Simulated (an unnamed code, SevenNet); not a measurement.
Elastic constant C11 (GPa) of solids drawn from the class of elemental solids other than molecular ones, at two levels: the machine-learned potential SevenNet-0 (trained on PBE and PBE+U data), and r²SCAN in the unnamed code (plane waves, PAW).

```
solid                 SevenNet-0  r²SCAN  shift (%)
--------------------  ----------  ------  ---------
hcp Tc                       342     514        +50
hcp Mg                      50.1    72.2        +44
hcp Sc                      64.9    99.6        +53
double-hcp La               31.1    42.7        +37
fcc Ir                       370     633        +71
hcp Y                       43.1    76.9        +78
hcp Zn                       135     222        +64
fcc Rh                       300     447        +49
diamond-structure Si         152     168      +10.5
```

The shifts run from +10.5 % to +78 %, with a median of +50 %.

Over all 9 rows r²SCAN is the larger in 9.

The unnamed code's runs of these crystals have no spin polarisation. A magnetic state wasn't tried for hcp Sc, hcp Y, fcc Rh with meta-GGA or hybrid levels, which favour moments.

Spin–orbit coupling is left out, also for the solids with elements from indium on (double-hcp La, fcc Ir); its size isn't shown.

Each level is taken at its own relaxed cell. The unnamed code's density-functional and Hartree–Fock values are scalar-relativistic unless marked +SOC, with PAW data made under PBE.

The unnamed code is a program for electronic structure.
